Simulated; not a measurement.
Input file:

```yaml
crystal:
  periodic: [false, false, false]
  atoms:
    - {symbol: Si, position_ang: [0.000000, 0.000000, 0.000000]}
    - {symbol: C, position_ang: [0.000000, 0.000000, 5.761000]}
basis:
  gaussian: {orbitals: 6-31G}
magnetization: {spin_polarized: true, initial_magnetization: 2}
correlation: {method: ccsdt_q, electrons: all, diis_vectors: 1}
output: {forces: true}
```

```sh
$ dft run in.yaml --threads 1 --pin off --events-out ev --progress --plain --max-ram 2393MiB
```

Output:

```
425 factors; integrals over basis functions are off by at most 3.6e-8 eV
mean field evaluation 1: about -8877.0727 eV, gradient 1.4e1 eV
mean field evaluation 2: about -8877.0807 eV, gradient 1.4e1 eV
mean field evaluation 4: about -8877.9416 eV, gradient 1.1e1 eV
mean field evaluation 8: about -8878.3890 eV, gradient 8.6e0 eV
mean field evaluation 16: about -8883.0880 eV, gradient 4.2e-6 eV
mean field evaluation 32: about -8884.1489 eV, gradient 4.4e-4 eV
mean field evaluation 64: about -8791.2713 eV, gradient 3.9e1 eV
mean field evaluation 96: about -8884.1489 eV, gradient 1.5e-3 eV
mean field evaluation 128: about -8884.1488 eV, gradient 5.9e-5 eV
mean field evaluation 160: about -8883.8484 eV, gradient 2.7e-1 eV
...
mean field evaluation 3296: about -8884.1406 eV, gradient 4.6e-3 eV
mean field evaluation 3328: about -8884.1300 eV, gradient 9.3e-1 eV
mean field evaluation 3360: about -8884.1445 eV, gradient 7.1e-3 eV
mean field evaluation 3392: about -8884.1491 eV, gradient 1.0e-3 eV
mean field evaluation 3424: about -8883.8497 eV, gradient 4.4e-1 eV
mean field evaluation 3456: about -8883.8496 eV, gradient 2.2e-4 eV
mean field evaluation 3488: about -8883.0768 eV, gradient 2.1e-1 eV
mean field evaluation 3520: about -8883.0710 eV, gradient 1.8e-3 eV
mean field evaluation 3552: about -8884.0973 eV, gradient 6.3e-1 eV
mean field evaluation 3584: about -8883.0255 eV, gradient 6.2e-1 eV
mean field -8884.14910733 eV, -326.4864578020 hartree, gradient 2.5e-6 eV, S^2 3.002049; 65 other end points of the search recorded, 0 dependent functions left out
determinant -8884.14910733 eV, -326.4864578020 hartree, with singles and doubles -8886.40823678 eV, -326.5694792780 hartree
determinant -8884.14888410 eV, -326.4864495981 hartree, with singles and doubles -8886.40802980 eV, -326.5694716714 hartree
determinant -8884.14874063 eV, -326.4864443259 hartree, with singles and doubles -8886.40740832 eV, -326.5694488326 hartree
determinant -8884.14584716 eV, -326.4863379929 hartree, with singles and doubles -8886.40465860 eV, -326.5693477821 hartree
determinant -8884.14529230 eV, -326.4863176021 hartree, with singles and doubles -8886.40451290 eV, -326.5693424279 hartree
determinant -8884.14451364 eV, -326.4862889868 hartree, with singles and doubles -8886.40353637 eV, -326.5693065409 hartree
determinant -8884.14396618 eV, -326.4862688680 hartree, with singles and doubles -8886.40336361 eV, -326.5693001922 hartree
determinant -8884.14060963 eV, -326.4861455173 hartree, with singles and doubles -8886.39956241 eV, -326.5691605005 hartree
determinant -8883.85350653 eV, -326.4755946726 hartree, with singles and doubles -8886.36819603 eV, -326.5680078075 hartree
determinant -8883.85345052 eV, -326.4755926144 hartree, with singles and doubles -8886.36816088 eV, -326.5680065155 hartree
determinant -8883.85293432 eV, -326.4755736446 hartree, with singles and doubles -8886.36754627 eV, -326.5679839293 hartree
determinant -8883.85016891 eV, -326.4754720175 hartree, with singles and doubles -8886.36499054 eV, -326.5678900078 hartree
determinant -8883.84955375 eV, -326.4754494110 hartree, with singles and doubles -8886.36512420 eV, -326.5678949198 hartree
determinant -8883.84882565 eV, -326.4754226538 hartree, with singles and doubles -8886.36402854 eV, -326.5678546549 hartree
determinant -8883.84821718 eV, -326.4754002927 hartree, with singles and doubles -8886.36407632 eV, -326.5678564109 hartree
determinant -8883.84473124 eV, -326.4752721868 hartree, with singles and doubles -8886.36039103 eV, -326.5677209788 hartree
determinant -8883.08801601 eV, -326.4474634152 hartree, with singles and doubles -8885.33322219 eV, -326.5299732203 hartree
determinant -8883.08063290 eV, -326.4471920908 hartree, with singles and doubles -8885.32691235 eV, -326.5297413380 hartree
determinant -8883.07789017 eV, -326.4470912972 hartree, with singles and doubles -8885.32482184 eV, -326.5296645132 hartree
determinant -8883.07102405 eV, -326.4468389719 hartree, with singles and doubles -8885.31965289 eV, -326.5294745577 hartree
determinant -8883.07051779 eV, -326.4468203673 hartree, with singles and doubles -8885.31900826 eV, -326.5294508681 hartree
determinant -8882.26254290 eV, -326.4171278377 hartree, with singles and doubles -8884.72938596 eV, -326.5077826483 hartree
determinant -8882.25367945 eV, -326.4168021120 hartree, with singles and doubles -8884.73024626 eV, -326.5078142634 hartree
determinant -8882.25091137 eV, -326.4167003868 hartree, with singles and doubles -8884.72798876 eV, -326.5077313019 hartree
determinant -8882.24518055 eV, -326.4164897831 hartree, with singles and doubles -8884.72317487 eV, -326.5075543948 hartree
determinant -8882.24382278 eV, -326.4164398859 hartree, with singles and doubles -8884.72213652 eV, -326.5075162362 hartree
determinant -8882.22936658 eV, -326.4159086304 hartree, with singles and doubles -8883.33061083 eV, -326.4563786101 hartree
determinant -8884.14910733 eV, -326.4864578020 hartree, with singles and doubles -8886.35089218 eV, -326.5673719027 hartree
determinant -8884.14888410 eV, -326.4864495981 hartree, with singles and doubles -8886.35029599 eV, -326.5673499930 hartree
determinant -8884.14874063 eV, -326.4864443259 hartree, with singles and doubles -8886.35024700 eV, -326.5673481927 hartree
determinant -8884.14584716 eV, -326.4863379929 hartree, with singles and doubles -8886.34740208 eV, -326.5672436439 hartree
determinant -8884.14529230 eV, -326.4863176021 hartree, with singles and doubles -8886.34718433 eV, -326.5672356418 hartree
determinant -8884.14451364 eV, -326.4862889868 hartree, with singles and doubles -8886.34611396 eV, -326.5671963064 hartree
determinant -8884.14396618 eV, -326.4862688680 hartree, with singles and doubles -8886.34589741 eV, -326.5671883483 hartree
determinant -8884.14060963 eV, -326.4861455173 hartree, with singles and doubles -8886.34247079 eV, -326.5670624223 hartree
determinant -8883.85350653 eV, -326.4755946726 hartree, with singles and doubles -8886.30117159 eV, -326.5655447046 hartree
determinant -8883.85345052 eV, -326.4755926144 hartree, with singles and doubles -8886.30113478 eV, -326.5655433519 hartree
determinant -8883.85293432 eV, -326.4755736446 hartree, with singles and doubles -8886.30094599 eV, -326.5655364138 hartree
determinant -8883.85016891 eV, -326.4754720175 hartree, with singles and doubles -8886.29788989 eV, -326.5654241043 hartree
determinant -8883.84955375 eV, -326.4754494110 hartree, with singles and doubles -8886.29766536 eV, -326.5654158530 hartree
determinant -8883.84882565 eV, -326.4754226538 hartree, with singles and doubles -8886.29659573 eV, -326.5653765448 hartree
determinant -8883.84821718 eV, -326.4754002927 hartree, with singles and doubles -8886.29637183 eV, -326.5653683168 hartree
determinant -8883.84473124 eV, -326.4752721868 hartree, with singles and doubles -8886.29294428 eV, -326.5652423567 hartree
reference -8884.14910733 eV, -326.4864578020 hartree; 11, 9 occupied and 11, 13 virtual orbitals, 425 factors
Error: the run needs more than the 2.33 GiB of memory given, because the steps of its equations don't fit beside its arrays
refused for memory
```

The run gave no result to rely on (out of memory).

Ran on 1 thread of Arm Neoverse V1, shared host: 61 s wall, 0.8 GiB peak host memory.
